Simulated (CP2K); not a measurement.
# BNH4 (SMILES BN): levels of theory compared

Aim: a comparison of 3 runs (HF/STO-3G, Pade/SZV-MOLOPT-SR-GTH, B3LYP/6-31G*) of BNH4. 

The results are computed with CP2K 2026.2.

## 1. Starting point

BNH4 has 6 atoms, charge 0, and is taken as a singlet. As SMILES, `BN`. One bond was lengthened or shortened from a relaxed shape.

Bond lengths: B1–N2 1.593 Å, B1–H3 1.197 Å, B1–H4 1.197 Å, N2–H5 1.006 Å, N2–H6 1.006 Å. Angles: B1–N2–H5 123.2°, B1–N2–H6 123.2°, N2–B1–H3 119.0°, N2–B1–H4 119.0°, H5–N2–H6 113.5°, H3–B1–H4 122.0°.

## 2. A single-point energy at HF/STO-3G (run 1)

mol.inp reads:

```
&GLOBAL
    PROJECT_NAME mol
    RUN_TYPE ENERGY
    PRINT_LEVEL MEDIUM
&END GLOBAL

&FORCE_EVAL
    METHOD QUICKSTEP
    &DFT
        BASIS_SET_FILE_NAME ./sto_3g.basis
        POTENTIAL_FILE_NAME POTENTIAL
        &QS
            METHOD GAPW
            EPS_DEFAULT 1.0E-10
        &END QS
        &MGRID
            CUTOFF 280
            REL_CUTOFF 50
            NGRIDS 4
        &END MGRID
        &POISSON
            PERIODIC NONE
            POISSON_SOLVER MULTIPOLE
        &END POISSON
        &SCF
            SCF_GUESS ATOMIC
            EPS_SCF 1.0E-07
            MAX_SCF 150
            ADDED_MOS 5
            &DIAGONALIZATION
                ALGORITHM STANDARD
            &END DIAGONALIZATION
            &MIXING
                METHOD DIRECT_P_MIXING
                ALPHA 0.4
            &END MIXING
        &END SCF
        &XC
            &XC_FUNCTIONAL NONE
            &END XC_FUNCTIONAL
            &HF
                FRACTION 1
                &SCREENING
                    EPS_SCHWARZ 1.0E-10
                &END SCREENING
                &MEMORY
                    MAX_MEMORY 1050
                &END MEMORY
            &END HF
        &END XC
        &PRINT
            &MOMENTS
                PERIODIC F
                REFERENCE COM
                MAX_MOMENT 1
            &END MOMENTS
            &MO ON
                ENERGIES T
                OCCUPATION_NUMBERS T
                NDIGITS 6
                &EACH
                    QS_SCF 0
                &END EACH
                ADD_LAST NUMERIC
            &END MO
            &LOWDIN ON
            &END LOWDIN
            &HIRSHFELD OFF
            &END HIRSHFELD
        &END PRINT
    &END DFT
    &SUBSYS
        &CELL
            ABC 8.4 9.9 8.9
            PERIODIC NONE
        &END CELL
        &COORD
            SCALED T
            B    0.48705048   0.42381379   0.50171348
            N    0.52460429   0.58144884   0.50641697
            H    0.52919333   0.35427843   0.60430899
            H    0.41755048   0.37845015   0.39569101
            H    0.49273524   0.64572157   0.42421472
            H    0.58244952   0.62629732   0.59186640
        &END COORD
        &KIND B
            BASIS_SET STO-3G
            POTENTIAL ALL
            LEBEDEV_GRID 194
            RADIAL_GRID 100
        &END KIND
        &KIND N
            BASIS_SET STO-3G
            POTENTIAL ALL
            LEBEDEV_GRID 194
            RADIAL_GRID 100
        &END KIND
        &KIND H
            BASIS_SET STO-3G
            POTENTIAL ALL
            LEBEDEV_GRID 194
            RADIAL_GRID 100
        &END KIND
    &END SUBSYS
&END FORCE_EVAL
```

Started as:

```console
$ OMP_NUM_THREADS=1 cp2k.psmp -i mol.inp > mol.out 2>&1
```

The log of the run:

```text
CP2K| version string:                                       CP2K version 2026.2
[...]
 GLOBAL| Method name                                                        CP2K
[...]
 GLOBAL| Run type                                                         ENERGY
[...]
 DFT| Spin restricted Kohn-Sham (RKS) calculation                            RKS
 DFT| Multiplicity                                                             1
[...]
 DFT| Charge                                                                   0
[...]
 QS| Method:                                                                GAPW
[...]
 QS| Density cutoff [a.u.]:                                                140.0
[...]
 QS| Relative density cutoff [a.u.]:                                        25.0
[...]
                             - Atoms:                                          6
[...]
                             - Spherical basis functions:                     14
[...]
 Number of electrons:                                                         16
[...]
     1 P_Mix/Diag. 0.40E+00    0.3     1.37512457       -79.7095778953 -7.97E+01
[...]
    17 DIIS/Diag.  0.84E-07    0.2     0.00000001       -80.4283264416 -2.84E-14
  *** SCF run converged in    17 steps ***
[...]
  Overlap energy of the core charge distribution:               0.00001027951917
  Self energy of the core charge distribution:                -69.69381038746909
  Core Hamiltonian energy:                                    -10.77152448029510
  Hartree energy:                                              27.42073044768914
  Exchange-correlation energy:                                  0.00000000000000
  Hartree-Fock Exchange energy:                               -11.98744781811614
[...]
                     Mulliken Population Analysis
 #  Atom  Element  Kind  Atomic population                           Net charge
       1     B        1          4.706508                              0.293492
       2     N        2          7.489608                             -0.489608
       3     H        3          1.073764                             -0.073764
       4     H        3          1.073707                             -0.073707
       5     H        3          0.828209                              0.171791
       6     H        3          0.828204                              0.171796
 # Total charge                             16.000000                  0.000000
[...]
  Dipole moment [Debye]
    X=  0.1835208E+00 Y=  0.9104572E+00 Z=  0.2427917E-01  Total=      0.9290865
 ENERGY| Total FORCE_EVAL ( QS ) energy [hartree]            -80.428326441576857
[...]
```

It took 3.3 s on 1 thread of Arm Neoverse V2, shared host; peak memory 0.41 GiB.

## 3. A single-point energy at Pade/SZV-MOLOPT-SR-GTH (core potential) (run 2)

run.inp reads:

```
&GLOBAL
  PROJECT_NAME run
  RUN_TYPE ENERGY
  PRINT_LEVEL MEDIUM
&END GLOBAL

&FORCE_EVAL
  METHOD QS
  &DFT
    BASIS_SET_FILE_NAME BASIS_MOLOPT
    POTENTIAL_FILE_NAME GTH_POTENTIALS
    &QS
      METHOD GPW
      EPS_DEFAULT 1.0E-10
    &END QS
    &MGRID
      CUTOFF 400
      REL_CUTOFF 50
      NGRIDS 4
    &END MGRID
    &POISSON
      PERIODIC NONE
      POISSON_SOLVER MULTIPOLE
    &END POISSON
    &SCF
      SCF_GUESS ATOMIC
      EPS_SCF 1.0E-06
      MAX_SCF 150
      ADDED_MOS 10
      &DIAGONALIZATION
        ALGORITHM STANDARD
      &END DIAGONALIZATION
      &MIXING
        METHOD DIRECT_P_MIXING
        ALPHA 0.4
      &END MIXING
    &END SCF
    &XC
      &XC_FUNCTIONAL PADE
      &END XC_FUNCTIONAL
    &END XC
    &PRINT
      &MOMENTS
        PERIODIC F
        REFERENCE COM
        MAX_MOMENT 1
      &END MOMENTS
      &MO ON
        ENERGIES T
        OCCUPATION_NUMBERS T
        NDIGITS 6
        &EACH
          QS_SCF 0
        &END EACH
        ADD_LAST NUMERIC
      &END MO
      &HIRSHFELD OFF
      &END HIRSHFELD
    &END PRINT
  &END DFT
  &SUBSYS
    &CELL
      ABC 8.4 9.9 8.9
      PERIODIC NONE
    &END CELL
    &COORD
      B     -0.169352    -0.883187    -0.031061
      N      0.146100     0.677400     0.010800
      H      0.184648    -1.571587     0.882039
      H     -0.753152    -1.332287    -0.974661
      H     -0.121600     1.313700    -0.720800
      H      0.632000     1.121400     0.771300
    &END COORD
    &TOPOLOGY
      &CENTER_COORDINATES
      &END CENTER_COORDINATES
    &END TOPOLOGY
    &KIND B
      BASIS_SET SZV-MOLOPT-SR-GTH-q3
      POTENTIAL GTH-PADE-q3
    &END KIND
    &KIND N
      BASIS_SET SZV-MOLOPT-SR-GTH-q5
      POTENTIAL GTH-PADE-q5
    &END KIND
    &KIND H
      BASIS_SET SZV-MOLOPT-SR-GTH-q1
      POTENTIAL GTH-PADE-q1
    &END KIND
  &END SUBSYS
&END FORCE_EVAL
```

Started as:

```console
$ OMP_NUM_THREADS=1 cp2k.psmp run.inp > run.out
```

The log of the run:

```text
CP2K| version string:                                       CP2K version 2026.2
[...]
 GLOBAL| Method name                                                        CP2K
[...]
 GLOBAL| Run type                                                         ENERGY
[...]
 DFT| Spin restricted Kohn-Sham (RKS) calculation                            RKS
 DFT| Multiplicity                                                             1
[...]
 DFT| Charge                                                                   0
[...]
 FUNCTIONAL| PADE:
 QS| Method:                                                                 GPW
[...]
 QS| Density cutoff [a.u.]:                                                200.0
[...]
 QS| Relative density cutoff [a.u.]:                                        25.0
[...]
                             - Atoms:                                          6
[...]
                             - Spherical basis functions:                     12
[...]
 Number of electrons:                                                         12
[...]
     1 P_Mix/Diag. 0.40E+00    0.2     1.30987059       -14.3357820643 -1.43E+01
[...]
    13 DIIS/Diag.  0.29E-06    0.2     0.00000021       -15.0362259243 -8.10E-13
  *** SCF run converged in    13 steps ***
[...]
  Overlap energy of the core charge distribution:               0.00000620635640
  Self energy of the core charge distribution:                -35.88027660133407
  Core Hamiltonian energy:                                     11.38882576045898
  Hartree energy:                                              14.33992215758405
  Exchange-correlation energy:                                 -4.88470344734377
  Total energy:                                               -15.03622592427842
[...]
                     Mulliken Population Analysis
 #  Atom  Element  Kind  Atomic population                           Net charge
       1     B        1          3.084447                             -0.084447
       2     N        2          5.582076                             -0.582076
       3     H        3          0.935356                              0.064644
       4     H        3          0.935253                              0.064747
       5     H        3          0.731439                              0.268561
       6     H        3          0.731430                              0.268570
 # Total charge                             12.000000                  0.000000
[...]
  Dipole moment [Debye]
    X=  0.3463017E+00 Y=  0.1715418E+01 Z=  0.4579161E-01  Total=      1.7506230
 ENERGY| Total FORCE_EVAL ( QS ) energy [hartree]            -15.036225924278417
[...]
```

Run time: 4.2 s. Hardware: 1 thread of Arm Neoverse V2, shared host; peak memory 0.57 GiB.

## 4. A single-point energy at B3LYP/6-31G(d) (spherical functions) (run 3)

gas.inp reads:

```
&global
  project_name gas
  run_type ENERGY
  print_level MEDIUM
&end global
&force_eval
  method QS
  &dft
    basis_set_file_name ./6_31gs.basis
    potential_file_name POTENTIAL
    &qs
      method GAPW
      eps_default 1.0E-10
    &end qs
    &mgrid
      cutoff 280
      rel_cutoff 50
      ngrids 4
    &end mgrid
    &poisson
      periodic NONE
      poisson_solver MULTIPOLE
    &end poisson
    &scf
      scf_guess ATOMIC
      eps_scf 1.0E-07
      max_scf 100
      added_mos 5
      &diagonalization
        algorithm STANDARD
      &end diagonalization
      &mixing
        method DIRECT_P_MIXING
        alpha 0.4
      &end mixing
    &end scf
    &xc
      &xc_functional
        &hyb_gga_xc_b3lyp
        &end hyb_gga_xc_b3lyp
      &end xc_functional
      &hf
        fraction 0.2
        &screening
          eps_schwarz 1.0E-10
        &end screening
        &memory
          max_memory 1050
        &end memory
      &end hf
    &end xc
    &print
      &moments
        periodic F
        reference COM
        max_moment 1
      &end moments
      &mo ON
        energies T
        occupation_numbers T
        ndigits 6
        &each
          qs_scf 0
        &end each
        add_last NUMERIC
      &end mo
      &lowdin ON
      &end lowdin
      &hirshfeld OFF
      &end hirshfeld
    &end print
  &end dft
  &subsys
    &cell
      abc 8.4 9.9 8.9
      periodic NONE
    &end cell
    &coord
      UNIT bohr
      B     -0.3200289    -1.6689815    -0.0586968
      N      0.2760890     1.2801005     0.0204090
      H      0.3489341    -2.9698690     1.6668121
      H     -1.4232510    -2.5176575    -1.8418424
      H     -0.2297907     2.4825332    -1.3621146
      H      1.1943069     2.1191389     1.4575458
    &end coord
    &topology
      &center_coordinates
      &end center_coordinates
    &end topology
    &kind B
      basis_set 6-31Gs
      potential ALL
      lebedev_grid 194
      radial_grid 100
    &end kind
    &kind N
      basis_set 6-31Gs
      potential ALL
      lebedev_grid 194
      radial_grid 100
    &end kind
    &kind H
      basis_set 6-31Gs
      potential ALL
      lebedev_grid 194
      radial_grid 100
    &end kind
  &end subsys
&end force_eval
```

Started as:

```console
$ OMP_NUM_THREADS=1 cp2k.psmp -i gas.inp > gas.out 2>&1
```

The log of the run:

```text
CP2K| version string:                                       CP2K version 2026.2
[...]
 GLOBAL| Method name                                                        CP2K
[...]
 GLOBAL| Run type                                                         ENERGY
[...]
 DFT| Spin restricted Kohn-Sham (RKS) calculation                            RKS
 DFT| Multiplicity                                                             1
[...]
 DFT| Charge                                                                   0
[...]
 FUNCTIONAL| HYB_GGA_XC_B3LYP:
[...]
 QS| Method:                                                                GAPW
[...]
 QS| Density cutoff [a.u.]:                                                140.0
[...]
 QS| Relative density cutoff [a.u.]:                                        25.0
[...]
                             - Atoms:                                          6
[...]
                             - Spherical basis functions:                     36
[...]
 Number of electrons:                                                         16
[...]
     1 P_Mix/Diag. 0.40E+00    1.4     0.76961963       -82.0065859249 -8.20E+01
[...]
    13 DIIS/Diag.  0.74E-07    0.9     0.00000003       -82.0148510807 -2.13E-13
  *** SCF run converged in    13 steps ***
[...]
  Overlap energy of the core charge distribution:               0.00001027952438
  Self energy of the core charge distribution:                -69.69381038746909
  Core Hamiltonian energy:                                    -11.89107792545738
  Hartree energy:                                              26.43825691050698
  Exchange-correlation energy:                                 -4.20772751958968
  Hartree-Fock Exchange energy:                                -2.37170083235456
[...]
                     Mulliken Population Analysis
 #  Atom  Element  Kind  Atomic population                           Net charge
       1     B        1          4.819282                              0.180718
       2     N        2          7.774647                             -0.774647
       3     H        3          1.027893                             -0.027893
       4     H        3          1.027473                             -0.027473
       5     H        3          0.675359                              0.324641
       6     H        3          0.675345                              0.324655
 # Total charge                             16.000000                 -0.000000
[...]
  Dipole moment [Debye]
    X=  0.2971320E+00 Y=  0.1472728E+01 Z=  0.3904928E-01  Total=      1.5029108
 ENERGY| Total FORCE_EVAL ( QS ) energy [hartree]            -82.014851080700979
[...]
```

Wall time 13 s (1 thread of Arm Neoverse V2, shared host); peak memory 0.45 GiB.

## 5. The series

| run | level | core potential | scheme | energy (Eh) | dipole moment (D) | HOMO energy (eV) | LUMO energy (eV) | wall time |
| --- | --- | --- | --- | --- | --- | --- | --- | --- |
| 1 | HF/STO-3G | none | GAPW | -80.428326 | 0.93 | -8.91 | 7.83 | 3.3 s |
| 2 | Pade/SZV-MOLOPT-SR-GTH (core potential) | GTH-PADE | GPW | -15.036226 | 1.75 | -5.62 | 0.26 | 4.2 s |
| 3 | B3LYP/6-31G* (spherical functions) | none | GAPW | -82.014851 | 1.50 | -7.18 | -0.16 | 13 s |

## 6. Results

```
            quantity         value
 run 3: total energy  -82.01485 Eh
run 3: dipole moment        1.50 D
  run 3: HOMO energy      -7.18 eV
  run 3: LUMO energy      -0.16 eV
run 3: HOMO–LUMO gap       7.01 eV
```

**Reading.** The dipole moment (its size) runs from 0.93 D (HF/STO-3G) to 1.75 D (Pade/SZV-MOLOPT-SR-GTH). The two ends differ in method and basis and core potential. The HOMO–LUMO gap runs from 5.88 eV (Pade/SZV-MOLOPT-SR-GTH) to 16.74 eV (HF/STO-3G). Totals of different functionals can't be ranked against each other. Some runs of one species differ in core potentials or relativity; totals across that change don't compare. In runs 1, 2 the basis is minimal, so the values are rough. All runs together took 20 s, the longest 13 s.
